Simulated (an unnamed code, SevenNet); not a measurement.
Equilibrium volume per atom of 1T (CdI2-type) HfSe2 at several levels of theory

No measured value is used here.

**Question.** Put these levels in order of the equilibrium volume per atom that they give for 1T (CdI2-type) HfSe2, smallest first: LDA (unnamed code), PBE (unnamed code), PBE-D3(BJ) (unnamed code), SevenNet-l3i5, r²SCAN (unnamed code).

**Answer.** LDA (23.26 Å³/atom), PBE-D3(BJ) (24.28 Å³/atom), r²SCAN (26.56 Å³/atom), SevenNet-l3i5 (27.79 Å³/atom), PBE (29.08 Å³/atom)

Density-functional levels without +SOC have no spin–orbit coupling. r²SCAN, PBE: for a layered or molecular solid the relaxed cell lies over 5 % above the published volume, where the minimum can be shallow. r²SCAN, PBE: the cell comes from a level without a dispersion term, which matters for the spacing of layers, chains or molecules. LDA: LDA has no dispersion term either, though it tends to give short spacings of layers, chains or molecules. Cutoffs differ between the levels. The unnamed code's density-functional and Hartree–Fock values are scalar-relativistic unless marked +SOC, with PAW data made under PBE.

Machine-learned potentials (SevenNet-l3i5) are trained on DFT data: a solid inside that data is no test of them.
